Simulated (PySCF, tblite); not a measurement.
# C2HCl2F: metal-cation adducts, part 2 of 4

tblite 0.8.0 and PySCF 2.14.0. Atoms count from 0. The steps go on from the part before.

### 11 Relaxing the molecule with GFN2-xTB

This step treats C2HCaCl2F (+2), `FC=C(Cl)Cl.[Ca+2]`.

What the job is given:

```
{"job": {"kind": "relax", "xc": "GFN2-xTB", "basis": "xTB"}, "charge": 2, "multiplicity": 1}
F      1.542500     0.971600    -0.046200
C      0.730800    -0.074000    -0.101600
C     -0.568900     0.005600     0.045700
Cl    -1.376100     1.532900     0.241800
Cl    -1.579400    -1.394000    -0.005800
H      1.242500    -1.038700    -0.227900
Ca     1.000800     0.058000    -2.687800
```

Output:

```text
step      E/eV     max force
  0    -488.65274    5.514
  1    -488.93316    2.061
  2    -489.00729    1.159
  3    -489.08833    0.954
  4    -489.13833    1.163
  5    -489.19045    1.069
  6    -489.23018    0.640
  7    -489.24748    0.349
  8    -489.25281    0.304
  9    -489.26243    0.206
 10    -489.26576    0.183
 11    -489.26861    0.146
 12    -489.27033    0.141
 13    -489.27174    0.129
 14    -489.27282    0.134
 15    -489.27385    0.092
 16    -489.27460    0.070
 17    -489.27511    0.070
 18    -489.27556    0.085
 19    -489.27616    0.116
 20    -489.27681    0.123
 21    -489.27721    0.070
 22    -489.27738    0.041
 23    -489.27750    0.044
 24    -489.27771    0.073
 25    -489.27804    0.104
 26    -489.27840    0.096
 27    -489.27868    0.053
 28    -489.27889    0.049
 29    -489.27915    0.068
 30    -489.27953    0.097
 31    -489.27995    0.094
 32    -489.28030    0.053
 33    -489.28062    0.065
 34    -489.28103    0.083
 35    -489.28151    0.097
 36    -489.28190    0.074
 37    -489.28208    0.038
 38    -489.28217    0.041
 39    -489.28232    0.053
 40    -489.28266    0.098
 41    -489.28338    0.149
 42    -489.28465    0.181
 43    -489.28606    0.225
 44    -489.28762    0.197
 45    -489.28959    0.200
 46    -489.29053    0.221
 47    -489.29180    0.173
 48    -489.29230    0.057
 49    -489.29246    0.030
 50    -489.29253    0.023
 51    -489.29260    0.022
 52    -489.29264    0.025
 53    -489.29267    0.021
 54    -489.29271    0.016
 55    -489.29274    0.014
 56    -489.29276    0.007
```

Step by step: (not every step is listed)

| step | energy from step 0 (eV) | largest force (eV/Å) |
| --- | --- | --- |
| 0 | 0.0000 | 5.5143 |
| 1 | -0.2804 | 2.0605 |
| 2 | -0.3546 | 1.1587 |
| 3 | -0.4356 | 0.9543 |
| 4 | -0.4856 | 1.1629 |
| 5 | -0.5377 | 1.0688 |
| 6 | -0.5774 | 0.6397 |
| 7 | -0.5947 | 0.3486 |
| 8 | -0.6001 | 0.3039 |
| 12 | -0.6176 | 0.1406 |
| 16 | -0.6219 | 0.0696 |
| 20 | -0.6241 | 0.1230 |
| 24 | -0.6250 | 0.0726 |
| 28 | -0.6261 | 0.0486 |
| 32 | -0.6276 | 0.0535 |
| 36 | -0.6292 | 0.0737 |
| 40 | -0.6299 | 0.0977 |
| 44 | -0.6349 | 0.1967 |
| 48 | -0.6396 | 0.0567 |
| 51 | -0.6399 | 0.0224 |
| 52 | -0.6399 | 0.0245 |
| 53 | -0.6399 | 0.0212 |
| 54 | -0.6400 | 0.0159 |
| 55 | -0.6400 | 0.0136 |
| 56 | -0.6400 | 0.0073 |

Distances of close pairs at the start and the end, largest changes first:

```
  bond  before (Å)  after (Å)  change (Å)
 C1–C2       1.310      1.453      +0.143
C2–Cl3       1.739      1.657      -0.082
C2–Cl4       1.727      1.682      -0.045
 C1–H5       1.099      1.117      +0.017
C1–Ca6       2.604      2.607      +0.004
 F0–C1       1.325      1.327      +0.002
```

The end geometry stands in the next job.

### 12 Harmonic vibrations with GFN2-xTB

What the job is given:

```
{"job": {"kind": "ir", "xc": "GFN2-xTB", "basis": "xTB"}, "charge": 2, "multiplicity": 1}
F      1.474522     1.072047     0.018529
C      0.788085    -0.025439    -0.271564
C     -0.641446     0.062111    -0.026769
Cl    -1.284261     1.427087     0.657304
Cl    -1.600834    -1.280956    -0.350351
H      1.337302    -0.940666     0.056767
Ca     0.918910    -0.252843    -2.865620
```

Output:

```text
mode    cm-1     km/mol
  1      34.4      2.89
  2      82.7      5.46
  3     158.2     11.52
  4     203.5      9.76
  5     271.4      2.10
  6     298.3      9.73
  7     422.1      2.15
  8     486.4      7.78
  9     638.6      2.35
 10     722.3     82.46
 11     855.4     44.36
 12    1051.9     21.33
 13    1110.3     75.90
 14    1231.5     46.38
 15    2641.7    141.69
ZPE 61.062  H(298)-E 83.053  G(298)-E -26.793 kJ/mol  S 368.43 J/(mol K)
```

Which atoms move in the most intense modes:

| cm⁻¹ | km/mol | atoms |
| --- | --- | --- |
| 158 | 11.5 | Ca6 52 %, F0 22 %, Cl3 15 % |
| 204 | 9.8 | F0 56 %, Cl3 29 % |
| 722 | 82.5 | H5 70 %, C1 18 % |
| 855 | 44.4 | C2 83 % |
| 1052 | 21.3 | C2 49 %, C1 24 %, H5 19 % |
| 1110 | 75.9 | H5 68 %, F0 20 %, C1 12 % |
| 1232 | 46.4 | C1 61 %, C2 13 %, H5 13 %, F0 12 % |
| 2642 | 141.7 | H5 93 % |

### 13 Optimising the geometry at PBE0-D3(BJ)/def2-SVP

This step treats C2HCaCl2F (+2), `FC=C(Cl)Cl.[Ca+2]`.

The job, as its differences from that of step 12:

```diff
@@ -1,2 +1,2 @@
-{"job": {"kind": "ir", "xc": "GFN2-xTB", "basis": "xTB"}, "charge": 2, "multiplicity": 1}
+{"job": {"xc": "PBE0", "basis": "def2-SVP", "d3": "d3bj", "grid": 1, "kind": "geom"}, "charge": 2, "multiplicity": 1}
 F      1.474522     1.072047     0.018529
```

Output:

```text
step   0  E = -1772.79535448  max force = 0.045869
step   1  E = -1772.80119146  max force = 0.016714
step   2  E = -1772.80252052  max force = 0.006140
step   3  E = -1772.80461561  max force = 0.021882
step   4  E = -1772.80331783  max force = 0.059616
step   5  E = -1772.81048936  max force = 0.029509
step   6  E = -1772.81509365  max force = 0.027798
step   7  E = -1772.80943638  max force = 0.068229
step   8  E = -1772.82211110  max force = 0.008750
step   9  E = -1772.82288122  max force = 0.007818
step  10  E = -1772.82367027  max force = 0.006314
step  11  E = -1772.82488648  max force = 0.007947
step  12  E = -1772.82396117  max force = 0.037562
step  13  E = -1772.82820393  max force = 0.020305
step  14  E = -1772.82972589  max force = 0.017217
step  15  E = -1772.83310507  max force = 0.013015
step  16  E = -1772.83528121  max force = 0.012024
step  17  E = -1772.83486061  max force = 0.011504
step  18  E = -1772.83763184  max force = 0.005308
step  19  E = -1772.83981217  max force = 0.005754
step  20  E = -1772.84299525  max force = 0.005685
step  21  E = -1772.84468559  max force = 0.012981
step  22  E = -1772.83569958  max force = 0.027228
step  23  E = -1772.84390239  max force = 0.010591
step  24  E = -1772.84508681  max force = 0.006921
step  25  E = -1772.84533610  max force = 0.004056
step  26  E = -1772.84551339  max force = 0.002124
step  27  E = -1772.84560446  max force = 0.002287
step  28  E = -1772.84567850  max force = 0.002092
step  29  E = -1772.84574286  max force = 0.001057
step  30  E = -1772.84575725  max force = 0.000650
step  31  E = -1772.84575997  max force = 0.001748
step  32  E = -1772.84572699  max force = 0.002397
step  33  E = -1772.84575325  max force = 0.001570
step  34  E = -1772.84575680  max force = 0.001344
step  35  E = -1772.84576240  max force = 0.000744
step  36  E = -1772.84576174  max force = 0.000222
optimisation converged
```

It took 3.1 min on 1 thread of Arm Neoverse V1, shared host.

Relaxation path: (not every step is listed) (the energy doesn't fall at every step)

| step | energy from step 0 (eV) | largest force component (eV/Å) |
| --- | --- | --- |
| 0 | 0.0000 | 2.3587 |
| 1 | -0.1588 | 0.8595 |
| 2 | -0.1950 | 0.3157 |
| 3 | -0.2520 | 1.1252 |
| 4 | -0.2167 | 3.0656 |
| 5 | -0.4118 | 1.5174 |
| 6 | -0.5371 | 1.4294 |
| 7 | -0.3832 | 3.5085 |
| 8 | -0.7281 | 0.4499 |
| 10 | -0.7705 | 0.3247 |
| 12 | -0.7784 | 1.9315 |
| 14 | -0.9353 | 0.8853 |
| 16 | -1.0865 | 0.6183 |
| 18 | -1.1504 | 0.2729 |
| 20 | -1.2964 | 0.2923 |
| 22 | -1.0978 | 1.4001 |
| 24 | -1.3533 | 0.3559 |
| 26 | -1.3649 | 0.1092 |
| 28 | -1.3694 | 0.1076 |
| 30 | -1.3715 | 0.0334 |
| 31 | -1.3716 | 0.0899 |
| 32 | -1.3707 | 0.1233 |
| 33 | -1.3714 | 0.0807 |
| 34 | -1.3715 | 0.0691 |
| 35 | -1.3717 | 0.0383 |
| 36 | -1.3717 | 0.0114 |

Close pairs (by a distance rule), those that changed most:

```csv
bond,before (Å),after (Å),change (Å)
Cl3–Ca6,4.482,2.735,-1.747
F0–Ca6,3.222,2.212,-1.010
C1–Ca6,2.607,3.343,+0.736
C2–Cl3,1.657,1.794,+0.137
C1–C2,1.453,1.333,-0.120
F0–C1,1.327,1.399,+0.072
C1–H5,1.117,1.092,-0.025
C2–Cl4,1.682,1.660,-0.022
```

The end geometry stands in the next job.

```
                         at the end point                value
  point group (found at 0.08 Å tolerance)                   Cs
rotational constants (GHz, main isotopes)  4.105, 0.941, 0.766
```

### 14 Single point (C₂HCaCl₂F (+2)): wB97X-D3(BJ)/def2-TZVP

Geometry: PBE0-D3(BJ)/def2-SVP.

What the job is given:

```
{"job": {"kind": "sp", "xc": "wB97X", "basis": "def2-TZVP", "d3": "d3bj", "grid": 2}, "charge": 2, "multiplicity": 1}
F      1.438937     0.422224    -0.902370
C      0.780079    -0.400584     0.016966
C     -0.551957    -0.361452     0.024012
Cl    -1.356103     0.737238    -1.143873
Cl    -1.558654    -1.234690     1.013594
H      1.464222    -0.990196     0.630025
Ca     0.772319     1.888352    -2.419235
```

Output:

```text
coarse grid: 9552 points
cycle   1  E = -1774.0314919372  dE =  1.675e+00  |g| = 6.997e-01  |ddm| = 2.756e+00
cycle   2  E = -1774.0532702626  dE = -2.178e-02  |g| = 7.587e-01  |ddm| = 1.044e+00
cycle   3  E = -1774.1669190020  dE = -1.136e-01  |g| = 8.109e-02  |ddm| = 4.024e-01
cycle   4  E = -1774.1683782763  dE = -1.459e-03  |g| = 4.056e-02  |ddm| = 1.012e-01
cycle   5  E = -1774.1687755039  dE = -3.972e-04  |g| = 1.136e-02  |ddm| = 4.005e-02
cycle   6  E = -1774.1688162041  dE = -4.070e-05  |g| = 2.776e-03  |ddm| = 1.378e-02
cycle   7  E = -1774.1688208475  dE = -4.643e-06  |g| = 6.807e-04  |ddm| = 5.986e-03
final grid: 75960 points
cycle   8  E = -1774.1580412622  dE = -9.612e-05  |g| = 6.761e-03  |ddm| = 2.831e-02
cycle   9  E = -1774.1580433776  dE = -2.115e-06  |g| = 3.998e-03  |ddm| = 4.886e-03
cycle  10  E = -1774.1580449351  dE = -1.557e-06  |g| = 1.196e-03  |ddm| = 2.089e-03
cycle  11  E = -1774.1580451412  dE = -2.062e-07  |g| = 1.912e-04  |ddm| = 5.436e-04
cycle  12  E = -1774.1580451525  dE = -1.125e-08  |g| = 5.297e-05  |ddm| = 2.643e-04
cycle  13  E = -1774.1580451537  dE = -1.246e-09  |g| = 3.329e-05  |ddm| = 8.550e-05
converged SCF energy = -1774.1580451537
```

It took 13 s on 1 thread of Arm Neoverse V1, shared host.

### 15 Optimising the geometry with GFN2-xTB

This step treats C2HCl2FLi+, `FC=C(Cl)Cl.[Li+]`.

What the job is given:

```
{"job": {"kind": "relax", "xc": "GFN2-xTB", "basis": "xTB"}, "charge": 1, "multiplicity": 1}
F      1.542500     0.971600    -0.046200
C      0.730800    -0.074000    -0.101600
C     -0.568900     0.005600     0.045700
Cl    -1.376100     1.532900     0.241800
Cl    -1.579400    -1.394000    -0.005800
H      1.242500    -1.038700    -0.227900
Li     3.053800     2.181000    -0.136900
```

Output:

```text
step      E/eV     max force
  0    -502.53262    2.787
  1    -502.67022    0.990
  2    -502.68822    0.523
  3    -502.69758    0.492
  4    -502.71194    0.478
  5    -502.72941    0.640
  6    -502.73899    0.401
  7    -502.74424    0.148
  8    -502.74588    0.157
  9    -502.75004    0.234
 10    -502.75304    0.205
 11    -502.75662    0.264
 12    -502.76045    0.239
 13    -502.76636    0.383
 14    -502.77549    0.462
 15    -502.78905    0.497
 16    -502.80749    0.739
 17    -502.83427    0.941
 18    -502.87403    1.016
 19    -502.91211    1.135
 20    -502.96658    1.366
 21    -503.01625    0.978
 22    -503.03677    0.786
 23    -503.08532    0.683
 24    -503.10201    0.457
 25    -503.11935    0.343
 26    -503.13165    0.355
 27    -503.13779    0.309
 28    -503.14282    0.235
 29    -503.14711    0.279
 30    -503.15217    0.235
 31    -503.15482    0.113
 32    -503.15611    0.109
 33    -503.15667    0.074
 34    -503.15690    0.038
 35    -503.15698    0.022
 36    -503.15702    0.021
 37    -503.15709    0.031
 38    -503.15719    0.042
 39    -503.15729    0.034
 40    -503.15735    0.017
 41    -503.15738    0.015
 42    -503.15740    0.021
 43    -503.15744    0.026
 44    -503.15747    0.017
 45    -503.15749    0.012
 46    -503.15750    0.012
 47    -503.15752    0.023
 48    -503.15755    0.033
 49    -503.15759    0.033
 50    -503.15762    0.018
 51    -503.15763    0.008
```

The steps of the relaxation: (not every step is listed)

| step | energy from step 0 (eV) | largest force (eV/Å) |
| --- | --- | --- |
| 0 | 0.0000 | 2.7870 |
| 1 | -0.1376 | 0.9898 |
| 2 | -0.1556 | 0.5230 |
| 3 | -0.1650 | 0.4916 |
| 4 | -0.1793 | 0.4782 |
| 5 | -0.1968 | 0.6400 |
| 6 | -0.2064 | 0.4012 |
| 7 | -0.2116 | 0.1478 |
| 8 | -0.2133 | 0.1566 |
| 11 | -0.2240 | 0.2641 |
| 14 | -0.2429 | 0.4618 |
| 17 | -0.3016 | 0.9410 |
| 20 | -0.4340 | 1.3664 |
| 23 | -0.5527 | 0.6827 |
| 26 | -0.5990 | 0.3545 |
| 29 | -0.6145 | 0.2786 |
| 32 | -0.6235 | 0.1090 |
| 35 | -0.6244 | 0.0223 |
| 38 | -0.6246 | 0.0417 |
| 41 | -0.6248 | 0.0152 |
| 44 | -0.6248 | 0.0171 |
| 46 | -0.6249 | 0.0120 |
| 47 | -0.6249 | 0.0230 |
| 48 | -0.6249 | 0.0331 |
| 49 | -0.6250 | 0.0328 |
| 50 | -0.6250 | 0.0182 |
| 51 | -0.6250 | 0.0081 |

Close pairs (by a distance rule), those that changed most:

| bond | before (Å) | after (Å) | change (Å) |
| --- | --- | --- | --- |
| Cl3–Li6 | 4.493 | 2.315 | -2.178 |
| F0–Li6 | 1.938 | 1.815 | -0.123 |
| F0–C1 | 1.325 | 1.378 | +0.054 |
| C2–Cl4 | 1.727 | 1.689 | -0.038 |
| C1–H5 | 1.099 | 1.079 | -0.020 |
| C1–C2 | 1.310 | 1.330 | +0.019 |
| C2–Cl3 | 1.739 | 1.725 | -0.014 |

The final coordinates are the input of the step that follows.

### 16 Infrared spectrum with GFN2-xTB

What the job is given:

```
{"job": {"kind": "ir", "xc": "GFN2-xTB", "basis": "xTB"}, "charge": 1, "multiplicity": 1}
F      1.897763     0.627534    -0.149570
C      0.921361    -0.345436    -0.142613
C     -0.335854     0.055991     0.019152
Cl    -0.633840     1.744670     0.203222
Cl    -1.687313    -0.956182     0.064973
H      1.303755    -1.346307    -0.270143
Li     1.579388     2.404116     0.044116
```

Output:

```text
mode    cm-1     km/mol
  1     103.4     65.52
  2     207.2      0.80
  3     234.7     52.66
  4     252.5     17.33
  5     289.0     34.85
  6     384.8     97.75
  7     437.2     25.05
  8     440.7      4.41
  9     593.0      6.11
 10     679.5     33.01
 11     850.1     37.38
 12     994.8    133.34
 13    1128.2     12.47
 14    1620.4      3.69
 15    3077.9     94.11
ZPE 67.550  H(298)-E 87.934  G(298)-E -14.487 kJ/mol  S 343.52 J/(mol K)
```

The strongest bands and the atoms that carry them (share of the mass-weighted mode):

| cm⁻¹ | km/mol | atoms |
| --- | --- | --- |
| 103 | 65.5 | Li6 72 %, Cl3 12 % |
| 235 | 52.7 | Li6 47 %, Cl4 23 %, F0 10 % |
| 289 | 34.9 | Li6 40 %, Cl3 38 %, Cl4 10 % |
| 385 | 97.8 | Li6 73 %, F0 23 % |
| 680 | 33.0 | H5 82 %, C1 18 % |
| 850 | 37.4 | C2 76 % |
| 995 | 133.3 | C1 53 %, F0 37 % |
| 3078 | 94.1 | H5 92 % |

### 17 Optimising the geometry at PBE0-D3(BJ)/def2-SVP

This step treats C₂HCl₂FLi+, `FC=C(Cl)Cl.[Li+]`.

The job, as its differences from that of step 16:

```diff
@@ -1,2 +1,2 @@
-{"job": {"kind": "ir", "xc": "GFN2-xTB", "basis": "xTB"}, "charge": 1, "multiplicity": 1}
+{"job": {"xc": "PBE0", "basis": "def2-SVP", "d3": "d3bj", "grid": 1, "kind": "geom"}, "charge": 1, "multiplicity": 1}
 F      1.897763     0.627534    -0.149570
```

Output:

```text
step   0  E = -1103.41439771  max force = 0.011606
step   1  E = -1103.41539445  max force = 0.006013
step   2  E = -1103.41545619  max force = 0.004129
step   3  E = -1103.41562883  max force = 0.002697
step   4  E = -1103.41565416  max force = 0.001102
step   5  E = -1103.41565646  max force = 0.000099
optimisation converged
```

Wall time 19 s (1 thread of Arm Neoverse V1, shared host).

Relaxation path:

| step | energy from step 0 (eV) | largest force component (eV/Å) |
| --- | --- | --- |
| 0 | 0.0000 | 0.5968 |
| 1 | -0.0271 | 0.3092 |
| 2 | -0.0288 | 0.2123 |
| 3 | -0.0335 | 0.1387 |
| 4 | -0.0342 | 0.0567 |
| 5 | -0.0343 | 0.0051 |

Distances of close pairs at the start and the end, largest changes first:

```csv
bond,before (Å),after (Å),change (Å)
Cl3–Li6,2.315,2.419,+0.105
F0–Li6,1.815,1.860,+0.045
C2–Cl3,1.725,1.750,+0.025
F0–C1,1.378,1.365,-0.013
C1–H5,1.079,1.089,+0.010
C2–Cl4,1.689,1.683,-0.006
C1–C2,1.330,1.333,+0.004
```

The next job starts from the end point, and lists it.

| at the end point | value |
| --- | --- |
| point group (found at 0.08 Å tolerance) | Cs |
| rotational constants (GHz, main isotopes) | 4.192, 1.920, 1.317 |

(Part 2 of 4 ends here.)
